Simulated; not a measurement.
# C4H8O+ (doublet): energies up the ladder, part 2 of 2

Aim: energies up the ladder, for C4H8O+ (doublet), with the cost of each level. Charge +1. Spin multiplicity 2.

Gaussian bases.

### Step 5. Single point, PBE-D4/def2-TZVPP

input.yaml

```yaml
crystal:
  periodic: [false, false, false]
  atoms:
    - { symbol: C, position_ang: [1.38990851, -0.85523437, 0.63730709] }
    - { symbol: C, position_ang: [0.19742449, -0.55118001, -0.24533986] }
    - { symbol: C, position_ang: [-1.03263828, -1.4143031, -0.0569617] }
    - { symbol: C, position_ang: [-0.26832428, 0.90300054, 0.20929198] }
    - { symbol: O, position_ang: [-0.25449101, 1.79398386, -0.55541342] }
    - { symbol: H, position_ang: [1.76324519, -1.83145225, 0.30342834] }
    - { symbol: H, position_ang: [2.20774087, -0.14519049, 0.51087669] }
    - { symbol: H, position_ang: [1.12005452, -0.93186582, 1.6909642] }
    - { symbol: H, position_ang: [0.47477964, -0.44994194, -1.29463285] }
    - { symbol: H, position_ang: [-1.32773133, -1.49695684, 0.989453] }
    - { symbol: H, position_ang: [-1.88033963, -1.08845981, -0.66048799] }
    - { symbol: H, position_ang: [-0.75166944, -2.41175941, -0.4175356] }
    - { symbol: H, position_ang: [-0.59170925, 0.99448963, 1.26359013] }
magnetization:
  spin_polarized: true
  initial_magnetization: 1
total_charge: 1
basis:
  gaussian: { orbitals: def2-TZVPP }
hamiltonian:
  xc: pbe
  dispersion: d4
```

Launch:

```sh
dft run input.yaml --threads 4 --pin off --max-ram 10240MiB --backend cpu --events-out ev --progress --plain --runs-dir out
```

The log of the run:

```text
Warning: RAYON_NUM_THREADS=4 ignored (pool sized by the plan → 4); use --threads N
Engine: dft, x86_64-unknown-linux-gnu
Functional definition: PBE
  parameter kappa = 0.804
  parameter beta = 0.06672455060314922
  exchange = pbe_x(kappa = kappa, mu = beta*pi^2/3)
  correlation = pbe_c(beta = beta)
1343 factors; their error is unknown
mean field evaluation 1: about -6290.0169 eV, gradient 6.7e1 eV
mean field evaluation 2: about -6233.1092 eV, gradient 1.2e2 eV
mean field evaluation 4: about -6308.3729 eV, gradient 2.5e1 eV
mean field evaluation 8: about -6310.6281 eV, gradient 1.8e-1 eV
mean field evaluation 16: about -6310.5933 eV, gradient 4.8e-4 eV
mean field -6310.59324983 eV, -231.9100244573 hartree, gradient 4.2e-5 eV, S^2 0.752497; 1 other end points of the search recorded, 0 dependent functions left out
reference -6310.59328694 eV, -231.9100258212 hartree; 20, 19 occupied and 247, 248 virtual orbitals, 1343 factors
Total energy: -6310.78832883 eV, -231.9171934785 hartree
```

Run time: 4 s. Hardware: 4 threads of Intel Xeon at 2.70GHz, shared host; peak memory 0.4 GiB.

### Step 6. Single point, r2SCAN-D4/def2-TZVPP

Changes to input.yaml since step 5:

```diff
@@ -23,3 +23,3 @@
 hamiltonian:
-  xc: pbe
+  xc: r2scan
   dispersion: d4
```

Launch:

```sh
dft run input.yaml --threads 4 --pin off --max-ram 10240MiB --backend cpu --events-out ev --progress --plain --runs-dir out
```

The log of the run:

```text
Warning: RAYON_NUM_THREADS=4 ignored (pool sized by the plan → 4); use --threads N
[... 1 set-up line as earlier in the session ...]
Functional definition: r2SCAN
  parameter k0 = 0.174
  parameter k1 = 0.065
  parameter a1 = 4.9479
  exchange = r2scan_x(k0 = k0, k1 = k1, a1 = a1)
  correlation = r2scan_c
1343 factors; their error is unknown
mean field evaluation 1: about -6298.0951 eV, gradient 6.1e1 eV
mean field evaluation 2: about -6272.1695 eV, gradient 8.9e1 eV
mean field evaluation 4: about -6313.9326 eV, gradient 1.7e1 eV
mean field evaluation 8: about -6315.0102 eV, gradient 2.5e-1 eV
mean field evaluation 16: about -6314.9730 eV, gradient 3.5e-3 eV
mean field -6314.97295375 eV, -232.0709756080 hartree, gradient 3.1e-5 eV, S^2 0.756301; 0 other end points of the search recorded, 0 dependent functions left out
reference -6314.97296696 eV, -232.0709760933 hartree; 20, 19 occupied and 247, 248 virtual orbitals, 1343 factors
Total energy: -6315.02269590 eV, -232.0728035982 hartree
```

Run time: 5.5 s. Hardware: 4 threads of Intel Xeon at 2.70GHz, shared host; peak memory 0.46 GiB.

### Step 7. Single point, B3LYP-D4/def2-TZVPP

Changes to input.yaml since step 6:

```diff
@@ -23,3 +23,3 @@
 hamiltonian:
-  xc: r2scan
+  xc: { name: B3LYP }
   dispersion: d4
```

Launch:

```sh
dft run input.yaml --threads 4 --pin off --max-ram 10240MiB --backend cpu --events-out ev --progress --plain --runs-dir out
```

The log of the run:

```text
Warning: RAYON_NUM_THREADS=4 ignored (pool sized by the plan → 4); use --threads N
[... 1 set-up line as earlier in the session ...]
Functional definition: B3LYP
  parameter a0 = 0.2
  parameter ax = 0.72
  parameter ac = 0.81
  exchange = (1 - a0 - ax)*slater_x + ax*b88_x + a0*exact_x
  correlation = (1 - ac)*vwn_rpa_c + ac*lyp_c
1343 factors; their error is unknown
mean field evaluation 1: about -6302.9866 eV, gradient 6.0e1 eV
mean field evaluation 2: about -6292.6233 eV, gradient 7.2e1 eV
mean field evaluation 4: about -6318.3459 eV, gradient 1.0e1 eV
mean field evaluation 8: about -6318.7331 eV, gradient 3.7e-1 eV
mean field evaluation 16: about -6318.7166 eV, gradient 8.1e-3 eV
mean field -6318.71663382 eV, -232.2085533129 hartree, gradient 4.0e-5 eV, S^2 0.755616; 0 other end points of the search recorded, 0 dependent functions left out
reference -6318.71687963 eV, -232.2085623461 hartree; 20, 19 occupied and 247, 248 virtual orbitals, 1343 factors
Total energy: -6319.02707451 eV, -232.2199617980 hartree
```

It took 6 s on 4 threads of Intel Xeon at 2.70GHz, shared host; peak memory 0.84 GiB.

### Step 8. Single point, wB97M-V/def2-TZVPP

Changes to input.yaml since step 7:

```diff
@@ -23,3 +23,2 @@
 hamiltonian:
-  xc: { name: B3LYP }
-  dispersion: d4
+  xc: { name: wB97M-V }
```

Launch:

```sh
dft run input.yaml --threads 4 --pin off --max-ram 10240MiB --backend cpu --events-out ev --progress --plain --runs-dir out
```

The log of the run, cut to the lines that bear on the results:

```text
Warning: RAYON_NUM_THREADS=4 ignored (pool sized by the plan → 4); use --threads N
[...]
Functional definition: wB97M-V
[...]
  gx(w, u) = 1 - cx + cx01*u + cx10*w
  gss(w, u) = css00 + css04*u^4 + css10*w + css20*w^2 + css43*w^4*u^3
  gos(w, u) = cos00 + cos10*w + (cos20 + cos21*u)*w^2 + (cos60 + cos61*u)*w^6
[...]
      + integral(e_c_pw_mod_opposite_spin*gos(b97_w_opposite, b97_u_opposite)) + vv10(b, c)
1343 factors; their error is unknown
351 factors; integrals over basis functions are off by at most 9.2e-6 eV
[...]
mean field -6315.37898478 eV, -232.0858969730 hartree, gradient 1.9e-5 eV, S^2 0.756688; 0 other end points of the search recorded, 0 dependent functions left out
reference -6315.37903072 eV, -232.0858986614 hartree; 20, 19 occupied and 247, 248 virtual orbitals, 1343 factors
Total energy: -6315.37903072 eV, -232.0858986614 hartree
```

Run time: 12 s. Hardware: 4 threads of Intel Xeon at 2.70GHz, shared host; peak memory 1.2 GiB.

### Step 9. Single point, B2PLYP/def2-TZVPP

Changes to input.yaml since step 8:

```diff
@@ -23,2 +23,2 @@
 hamiltonian:
-  xc: { name: wB97M-V }
+  xc: { name: B2PLYP }
```

Launch:

```sh
dft run input.yaml --threads 4 --pin off --max-ram 10240MiB --backend cpu --events-out ev --progress --plain --runs-dir out
```

The log of the run, cut to the lines that bear on the results:

```text
Warning: RAYON_NUM_THREADS=4 ignored (pool sized by the plan → 4); use --threads N
[...]
Functional definition: B2PLYP
[...]
1577 factors; integrals over basis functions are off by at most 1.1e-3 eV
[...]
mean field -6305.15605980 eV, -231.7102114092 hartree, gradient 4.2e-6 eV, S^2 0.765435; 0 other end points of the search recorded, 0 dependent functions left out
5 core orbitals not correlated: weight in the atoms' cores, before any rotation towards them, 1.000 or more for the frozen orbitals, at most 0.000 for the correlated occupied ones
reference -6305.15621505 eV, -231.7102171146 hartree; 15, 14 occupied and 247, 248 virtual orbitals, 1577 factors
second order -29.04155815 eV of doubles, -0.00000000 eV of singles
Total energy: -6312.99743575 eV, -231.9983766603 hartree
```

Run time: 9.8 s. Hardware: 4 threads of Intel Xeon at 2.70GHz, shared host; peak memory 0.89 GiB.

### Step 10. Single point, LDA/def2-TZVPP

Changes to input.yaml since step 9:

```diff
@@ -23,2 +23,2 @@
 hamiltonian:
-  xc: { name: B2PLYP }
+  xc: lda
```

Launch:

```sh
dft run input.yaml --threads 4 --pin off --max-ram 10240MiB --backend cpu --events-out ev --progress --plain --runs-dir out
```

The log of the run:

```text
Warning: RAYON_NUM_THREADS=4 ignored (pool sized by the plan → 4); use --threads N
[... 1 set-up line as earlier in the session ...]
Functional definition: SPW92
  exchange = slater_x
  correlation = pw_c
1343 factors; their error is unknown
mean field evaluation 1: about -6240.9416 eV, gradient 7.0e1 eV
mean field evaluation 2: about -6174.6595 eV, gradient 1.2e2 eV
mean field evaluation 4: about -6260.8308 eV, gradient 2.7e1 eV
mean field evaluation 8: about -6263.3738 eV, gradient 2.3e-1 eV
mean field evaluation 16: about -6263.3427 eV, gradient 8.4e-3 eV
mean field -6263.34271682 eV, -230.1735993969 hartree, gradient 4.7e-5 eV, S^2 0.751699; 2 other end points of the search recorded, 0 dependent functions left out
reference -6263.34275154 eV, -230.1736006731 hartree; 20, 19 occupied and 247, 248 virtual orbitals, 1343 factors
Total energy: -6263.34275154 eV, -230.1736006731 hartree
```

Wall time 3.1 s (4 threads of Intel Xeon at 2.70GHz, shared host); peak memory 0.43 GiB.

### Step 11. Single point, PBE0-D4/def2-SVP

Changes to input.yaml since step 10:

```diff
@@ -21,4 +21,5 @@
 basis:
-  gaussian: { orbitals: def2-TZVPP }
+  gaussian: { orbitals: def2-SVP }
 hamiltonian:
-  xc: lda
+  xc: pbe0
+  dispersion: d4
```

Launch:

```sh
dft run input.yaml --threads 4 --pin off --max-ram 10240MiB --backend cpu --events-out ev --progress --plain --runs-dir out
```

The log of the run:

```text
Warning: RAYON_NUM_THREADS=4 ignored (pool sized by the plan → 4); use --threads N
[... 2 set-up lines as earlier in the session ...]
  parameter a = 0.25
[... 2 set-up lines as earlier in the session ...]
  exchange = (1 - a)*pbe_x(kappa = kappa, mu = beta*pi^2/3) + a*exact_x
[... 1 set-up line as earlier in the session ...]
1239 factors; their error is unknown
mean field evaluation 1: about -6293.7682 eV, gradient 4.6e1 eV
mean field evaluation 2: about -6291.4744 eV, gradient 5.1e1 eV
mean field evaluation 4: about -6303.8858 eV, gradient 2.8e0 eV
mean field evaluation 8: about -6303.9158 eV, gradient 1.3e-1 eV
mean field evaluation 16: about -6303.9055 eV, gradient 5.5e-4 eV
mean field -6303.90545158 eV, -231.6642524048 hartree, gradient 3.1e-5 eV, S^2 0.756675; 0 other end points of the search recorded, 0 dependent functions left out
reference -6303.90547643 eV, -231.6642533182 hartree; 20, 19 occupied and 90, 91 virtual orbitals, 1239 factors
Total energy: -6304.06836056 eV, -231.6702391997 hartree
```

Run time: 1.9 s. Hardware: 4 threads of Intel Xeon at 2.70GHz, shared host; peak memory 0.3 GiB.

### Step 12. Single point, PBE-D4/def2-SVP

Changes to input.yaml since step 11:

```diff
@@ -23,3 +23,3 @@
 hamiltonian:
-  xc: pbe0
+  xc: pbe
   dispersion: d4
```

Launch:

```sh
dft run input.yaml --threads 4 --pin off --max-ram 10240MiB --backend cpu --events-out ev --progress --plain --runs-dir out
```

The log of the run, cut to the lines that bear on the results:

```text
Warning: RAYON_NUM_THREADS=4 ignored (pool sized by the plan → 4); use --threads N
[... 6 set-up lines as earlier in the session ...]
1239 factors; their error is unknown
mean field evaluation 1: about -6287.3208 eV, gradient 5.7e1 eV
mean field evaluation 2: about -6249.0997 eV, gradient 9.8e1 eV
mean field evaluation 4: about -6301.8532 eV, gradient 2.1e1 eV
mean field evaluation 8: about -6303.4726 eV, gradient 2.4e-1 eV
mean field evaluation 16: about -6303.4192 eV, gradient 5.8e-4 eV
mean field -6303.41916340 eV, -231.6463816440 hartree, gradient 1.8e-5 eV, S^2 0.752357; 1 other end points of the search recorded, 0 dependent functions left out
reference -6303.41919845 eV, -231.6463829319 hartree; 20, 19 occupied and 90, 91 virtual orbitals, 1239 factors
Total energy: -6303.61424034 eV, -231.6535505891 hartree
```

Run time: 1.6 s. Hardware: 4 threads of Intel Xeon at 2.70GHz, shared host; peak memory 0.18 GiB.

### Step 13. Geometries side by side

| level | C1–C2 (Å) | C2–C3 (Å) | C2–C4 (Å) | rotational constants (MHz) | highest frequency (cm⁻¹) | CPU time |
| --- | --- | --- | --- | --- | --- | --- |
| PBE0-D4/def2-TZVPP | 1.5144 | 1.5144 | 1.5932 | 7391, 3910.8, 2904.1 | 3162 | 4.1 min |

Constants are for the commonest isotopes at the equilibrium geometry; times are CPU times of the relaxations.

### Step 14. Total energies

| level | energy (eV) | CPU time |
| --- | --- | --- |
| PBE-D4/def2-TZVPP | -6310.7883 | 13 s |
| r2SCAN-D4/def2-TZVPP | -6315.0227 | 19 s |
| B3LYP-D4/def2-TZVPP | -6319.0271 | 21 s |
| wB97M-V/def2-TZVPP | -6315.3790 | 44 s |
| B2PLYP/def2-TZVPP | -6312.9974 | 35 s |
| LDA/def2-TZVPP | -6263.3428 | 9.4 s |
| PBE0-D4/def2-SVP | -6304.0684 | 6.4 s |
| PBE-D4/def2-SVP | -6303.6142 | 5.4 s |

### Step 15. Results

The summary covers parts 1 to 2.

| quantity | value |
| --- | --- |
| C1–C2 at PBE0-D4/def2-TZVPP | 1.514 Å |
| C2–C3 at PBE0-D4/def2-TZVPP | 1.514 Å |
| C2–C4 at PBE0-D4/def2-TZVPP | 1.593 Å |
| frequencies at PBE0-D4/def2-TZVPP | 90 to 3162 cm⁻¹ |
| energy at PBE-D4/def2-SVP | -6303.614 eV |

What this shows: No mode is imaginary, so the geometry is a minimum. These totals serve in differences with atoms or fragments at the same level; alone they don't rank the methods.
